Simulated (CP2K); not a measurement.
**PM3 run of CH2F2N (SMILES N[C](F)F)**

What is the energy change on altering one bond length of CH2F2N at PM3? 

Program for the calculation: CP2K 2026.2.

3 further runs of the same task are left out: 3 set aside as unsound or not needed.

## Step 1: The system as given

The species is CH2F2N (6 atoms), meant as a doublet with charge 0. As SMILES, `N[C](F)F`. Geometry: relaxed at GFN2-xTB. This is one conformer, not always the lowest.

Bond lengths: N1–C2 1.374 Å, C2–F3 1.353 Å, C2–F4 1.350 Å, N1–H5 1.011 Å, N1–H6 1.009 Å. Angles: N1–C2–F3 116.0°, N1–C2–F4 115.5°, F3–C2–F4 109.4°, C2–N1–H5 116.4°, C2–N1–H6 115.8°, H5–N1–H6 115.4°.

## Step 2: Energy and gradient at PM3

Contents of job.inp:

```
&FORCE_EVAL
  METHOD QS
  &DFT
    CHARGE 0
    MULTIPLICITY 2
    SPIN_POLARIZED T
    ! Quickstep
    &QS
      METHOD PM3
      EPS_DEFAULT 1.0E-10
      &SE
        &COULOMB
          CUTOFF [angstrom] 50
          RC_RANGE [angstrom] 0
        &END COULOMB
        &EXCHANGE
          CUTOFF [angstrom] 50
          RC_RANGE [angstrom] 0
        &END EXCHANGE
      &END SE
    &END QS
    ! no periodic images
    &POISSON
      PERIODIC NONE
      POISSON_SOLVER ANALYTIC
    &END POISSON
    &SCF
      SCF_GUESS ATOMIC
      EPS_SCF 1.0E-07
      MAX_SCF 100
      &DIAGONALIZATION
        ALGORITHM STANDARD
      &END DIAGONALIZATION
      &MIXING
        METHOD DIRECT_P_MIXING
        ALPHA 0.4
      &END MIXING
    &END SCF
    &PRINT
      &MOMENTS
        PERIODIC F
        REFERENCE COM
        MAX_MOMENT 1
      &END MOMENTS
      &MO ON
        ENERGIES T
        OCCUPATION_NUMBERS T
        NDIGITS 6
        &EACH
          QS_SCF 0
        &END EACH
        ADD_LAST NUMERIC
      &END MO
      &HIRSHFELD OFF
      &END HIRSHFELD
    &END PRINT
  &END DFT
  &SUBSYS
    &CELL
      ABC [angstrom] 16.9 18.7 18.3
      PERIODIC NONE
    &END CELL
    &COORD
      N     -0.055670     0.765210     0.162270
      C     -0.430060    -0.545930    -0.007710
      F      0.159200    -1.443730     0.816100
      F     -0.384220    -1.004480    -1.276970
      H      0.207890     1.269690    -0.673600
      H      0.502860     0.959250     0.979920
    &END COORD
    &TOPOLOGY
      &CENTER_COORDINATES
      &END CENTER_COORDINATES
    &END TOPOLOGY
  &END SUBSYS
  &PRINT
    &FORCES ON
    &END FORCES
  &END PRINT
&END FORCE_EVAL
&GLOBAL
  PROJECT job
  RUN_TYPE ENERGY_FORCE
  PRINT_LEVEL MEDIUM
&END GLOBAL
```

The run is started by

```bash
$ OMP_NUM_THREADS=1 cp2k.psmp -i job.inp -o job.out
```

What it wrote (excerpt; [...] marks lines left out):

```text
CP2K| version string:                                       CP2K version 2026.2
[...]
 GLOBAL| Method name                                                        CP2K
[...]
 GLOBAL| Run type                                                   ENERGY_FORCE
[...]
                             - Atoms:                                          6
[...]
                             - Spherical basis functions:                     18
[...]
 Number of electrons:                                                         13
[...]
     1 P_Mix/Diag. 0.40E+00    0.0     0.38959401       -39.5535645012 -3.96E+01
[...]
    24 DIIS/Diag.  0.48E-07    0.0     0.00000006       -43.8040444538 -8.53E-14
  *** SCF run converged in    24 steps ***
  Core-core repulsion energy [eV]:                           1558.63688680728114
  Core Hamiltonian energy [eV]:                             -2017.07474795219991
  Two-electron integral energy [eV]:                        -1467.06161391410296
  Electronic energy [eV]:                                   -2750.60555490925162
  Total energy [eV]:                                        -1191.96866810197025
  Atomic reference energy [eV]:                              1188.49231556565928
  Heat of formation [kcal/mol]:                               -80.16660029572711
[...]
 SE_DIPOLE| Moment [Debye]         -1.40975921      -2.17071783      -0.14378201
 SE_DIPOLE| Derivative [a.u.]       0.00000000       0.00000000       0.00000000
 ENERGY| Total FORCE_EVAL ( QS ) energy [hartree]            -43.804044453798646
 FORCES| Atomic forces [hartree/bohr]
 FORCES|   Atom     x               y               z               |f|
 FORCES|      1  9.12085449E-03  2.99187829E-02  3.88010987E-03   3.15179125E-02
 FORCES|      2  2.76948205E-02 -4.15793623E-02 -1.44877619E-02   5.20167444E-02
 FORCES|      3 -1.94987495E-02  1.26673205E-02 -1.73567961E-02   2.90158683E-02
 FORCES|      4 -7.35942112E-03  2.39922804E-03  2.58971469E-02   2.70292359E-02
 FORCES|      5 -3.20254542E-03 -4.26896892E-03  1.37352889E-02   1.47356220E-02
 FORCES|      6 -6.75495902E-03  8.62999759E-04 -1.16679877E-02   1.35098548E-02
 FORCES| Sum     8.32667268E-17 -1.06858966E-15 -2.22044605E-16
 FORCES| Total atomic force                                       1.09458715E-15
[...]
```

Run time: 0.24 s. Hardware: 1 thread of Arm Neoverse V2, shared host.

## Step 3: The distorted shape

Contents of mol.inp:

```
&FORCE_EVAL
    METHOD Quickstep
    &DFT
        CHARGE 0
        MULTIPLICITY 2
        LSD T
        &QS
            METHOD PM3
            EPS_DEFAULT 1.0E-10
            &SE
                &COULOMB
                    CUTOFF [angstrom] 50
                    RC_RANGE [angstrom] 0
                &END COULOMB
                &EXCHANGE
                    CUTOFF [angstrom] 50
                    RC_RANGE [angstrom] 0
                &END EXCHANGE
            &END SE
        &END QS
        &POISSON
            PERIODIC NONE
            POISSON_SOLVER ANALYTIC
        &END POISSON
        &SCF
            SCF_GUESS ATOMIC
            EPS_SCF 1.0E-07
            MAX_SCF 100
            &DIAGONALIZATION
                ALGORITHM STANDARD
            &END DIAGONALIZATION
            &MIXING
                METHOD DIRECT_P_MIXING
                ALPHA 0.4
            &END MIXING
        &END SCF
        &PRINT
            &MOMENTS
                PERIODIC F
                REFERENCE COM
                MAX_MOMENT 1
            &END MOMENTS
            &MO ON
                ENERGIES T
                OCCUPATION_NUMBERS T
                NDIGITS 6
                &EACH
                    QS_SCF 0
                &END EACH
                ADD_LAST NUMERIC
            &END MO
            &HIRSHFELD OFF
            &END HIRSHFELD
        &END PRINT
    &END DFT
    &SUBSYS
        &CELL
            ABC [angstrom] 16.9 18.7 18.7
            PERIODIC NONE
        &END CELL
        &COORD
            N     -0.071712     0.925687     0.606469
            C     -0.446102    -0.385453     0.436489
            F      0.143158    -1.283253     1.260299
            F     -0.384220    -1.004480    -1.276970
            H      0.191848     1.430167    -0.229401
            H      0.486818     1.119727     1.424119
        &END COORD
        &TOPOLOGY
            &CENTER_COORDINATES
            &END CENTER_COORDINATES
        &END TOPOLOGY
    &END SUBSYS
    &PRINT
        &FORCES ON
        &END FORCES
    &END PRINT
&END FORCE_EVAL

&GLOBAL
    PROJECT_NAME mol
    RUN_TYPE ENERGY_FORCE
    PRINT_LEVEL MEDIUM
&END GLOBAL
```

The run is started by

```bash
$ OMP_NUM_THREADS=1 cp2k.psmp mol.inp > mol.out
```

What it wrote (excerpt; [...] marks lines left out):

```text
CP2K| version string:                                       CP2K version 2026.2
[...]
 GLOBAL| Method name                                                        CP2K
[...]
 GLOBAL| Run type                                                   ENERGY_FORCE
[...]
                             - Atoms:                                          6
[...]
                             - Spherical basis functions:                     18
[...]
 Number of electrons:                                                         13
[...]
     1 P_Mix/Diag. 0.40E+00    0.0     0.47878200       -39.7892490989 -3.98E+01
[...]
    35 DIIS/Diag.  0.67E-07    0.0     0.00000006       -43.7023359342 -1.42E-13
  *** SCF run converged in    35 steps ***
  Core-core repulsion energy [eV]:                           1456.02350914051749
  Core Hamiltonian energy [eV]:                             -2020.57983526216549
  Two-electron integral energy [eV]:                        -1249.28942482456978
  Electronic energy [eV]:                                   -2645.22454767445015
  Total energy [eV]:                                        -1189.20103853393266
  Atomic reference energy [eV]:                              1188.49231556565928
  Heat of formation [kcal/mol]:                               -16.34354120432932
[...]
 SE_DIPOLE| Moment [Debye]         -1.56416264      -3.26388238      -2.17320251
 SE_DIPOLE| Derivative [a.u.]       0.00000000       0.00000000       0.00000000
 ENERGY| Total FORCE_EVAL ( QS ) energy [hartree]            -43.702335934208953
 FORCES| Atomic forces [hartree/bohr]
 FORCES|   Atom     x               y               z               |f|
 FORCES|      1  7.77300427E-03 -7.76595367E-03 -5.79448885E-03   1.24219859E-02
 FORCES|      2  3.76338601E-02 -5.24839904E-02 -5.89425745E-02   8.74362840E-02
 FORCES|      3 -3.01697388E-02  2.89154633E-02 -3.25154193E-02   5.29487455E-02
 FORCES|      4 -1.53286362E-03  3.48938012E-02  9.60616180E-02   1.02214292E-01
 FORCES|      5 -9.86321206E-03 -5.31397906E-03  1.30797427E-02   1.72221077E-02
 FORCES|      6 -3.84104991E-03  1.75465867E-03 -1.18888780E-02   1.26165729E-02
 FORCES| Sum     9.71445147E-17  5.55111512E-16 -1.38777878E-16
 FORCES| Total atomic force                                       5.80383621E-16
[...]
```

Run time: 0.26 s. Hardware: 1 thread of Arm Neoverse V2, shared host.

## Step 4: Summary of results

At PM3:

| quantity | value |
| --- | --- |
| first shape: total energy | -43.80404 Eh |
| first shape: dipole moment | 2.59 D |
| first shape: HOMO energy (highest over α and β) | -9.53 eV |
| first shape: heat of formation at this unrelaxed shape | -80.2 kcal/mol |
| first shape: largest force on an atom | 2.675 eV/Å |
| distorted shape: total energy | -43.70234 Eh |
| distorted shape: dipole moment | 4.22 D |
| distorted shape: HOMO energy (highest over α and β) | -10.10 eV |
| distorted shape: heat of formation at this unrelaxed shape | -16.3 kcal/mol |
| distorted shape: largest force on an atom | 5.256 eV/Å |
| energy change with the C2–F4 bond stretched from 1.350 to 1.823 Å | 2.768 eV |

What this shows: With the C2–F4 bond stretched from 1.350 to 1.823 Å the energy rises by 2.77 eV (267 kJ/mol). The first shape isn't relaxed at this level, so the change isn't measured from a minimum. The largest force (first shape) is 2.67 eV/Å: the shape isn't a stationary point for this species at this level.
